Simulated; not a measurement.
Starting geometry of a relaxation: C2H3Cl (intended: SMILES C=CCl), force-field geometry of the drawing.

```xyz
6

C     -0.7226    -0.0864     0.0355
C      0.5685     0.2393     0.0030
Cl     1.7903    -0.9841    -0.3043
H     -1.0389    -1.1118    -0.1273
H     -1.4715     0.6754     0.2260
H      0.8742     1.2675     0.1671
```
Charge 0, spin multiplicity 1.

Problem. Does this structure survive relaxation with PBE/def2-TZVP, restricted, and what comes out?

Solution. After 6 energy evaluations the energy has fallen by 1.09 kcal/mol and the intended bonds are there. The end point (Cs): minimum.

Final geometry:
Bond lengths (Å): C1–C2 1.330, C1–H4 1.090, C1–H5 1.091, C2–Cl3 1.735, C2–H6 1.090; angles (°): C2–C1–H4 122.3, C2–C1–H5 119.4, H4–C1–H5 118.3, C1–C2–Cl3 123.6, C1–C2–H6 123.8, Cl3–C2–H6 112.6.

Bonds are judged by distance (1.2 times the sum of covalent radii, 1.32 for bridging hydrogen, 1.5 where pieces are held stiffly; atoms across a flat four-ring of two O, N, S or halogen bridges, and doubly bridged s-block atoms, are not joined).
